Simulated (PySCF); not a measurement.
The vertical singlet excitations below were computed for one of the candidates. Theory: TDDFT B3LYP/def2-SVPD, vertical, gas phase, core orbitals frozen in the response (PySCF 2.14.0, density-fitted response routines). Geometries: GFN2-xTB, one conformer each.

| state | E (eV) | f |
| --- | --- | --- |
| S1 | 5.36 | 0.0092 |
| S2 | 5.99 | 0.040 |
| S3 | 6.45 | 0.011 |
| S4 | 6.81 | 0.0000 |
| S5 | 7.11 | 0.0002 |
| S6 | 7.76 | 0.080 |
| S7 | 7.78 | 0.055 |
| S8 | 7.82 | 0.028 |

Question: Which candidate is it?
A. `C=COC=C`
B. `CC(C)S`
C. `C=C(F)F`

Answer: B. Its S1, at 5.36 eV, is the lowest among the candidates; the nearest of the others has S1 at 5.96 eV. S1 is HOMO→LUMO (89%). Löwdin shares by element: HOMO sulfur 76%, carbon 7% or more, hydrogen 6% or more; LUMO sulfur 40%, carbon 17% or more, hydrogen 13% or more (atoms not listed hold the other 30%). At the same level the other candidates give, for their lowest levels:
- `C=C(F)F`: 7.09 eV (f 0.036); 7.91 eV (f 0.343); 8.15 eV (f 0.004); 8.36 eV (f 0.000); 9.31 eV (f 0.000); T1 4.78 eV; HOMO -7.75, LUMO -0.02 eV
- `C=COC=C`: 5.96 eV (f 0.520); 6.03 eV (f 0.038); 6.09 eV (f 0.017); 6.55 eV (f 0.000); 6.60 eV (f 0.023); T1 4.08 eV; HOMO -6.29, LUMO -0.02 eV

The values belong to the conformer `[CH3:1][CH:2]([CH3:3])[SH:4]`: H–S4–C2–C1 -62°.
Triplets come from the Tamm–Dancoff approximation.

Run times: 3 timed runs behind this (TDDFT B3LYP/def2-SVPD; inputs of 6 to 12 atoms) took 3.4 to 12 s of wall time each, on one thread (processor not recorded).
